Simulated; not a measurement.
Spectroscopic constants of CN, multiplicity 2 (the spin of the measured ground state). The T1 diagnostic near the minimum is 0.088, so single-reference values are doubtful.

D_e counts from the fitted minimum to each atom's lowest state at the same level, without counterpoise.

Programs: an electronic-structure code. Each number belongs to the level named beside it.

### Question
One of these levels gives 197.29 kcal/mol for the bond energy D_e. Which?
(A) BHLYP/def2-TZVPP
(B) PBE/def2-TZVPP
(C) B97M-V/def2-TZVPP
(D) SVWN5/def2-TZVPP

### Answer
B, PBE/def2-TZVPP. The others give 219.01 (SVWN5/def2-TZVPP), 177.10 (B97M-V/def2-TZVPP), 157.63 (BHLYP/def2-TZVPP)
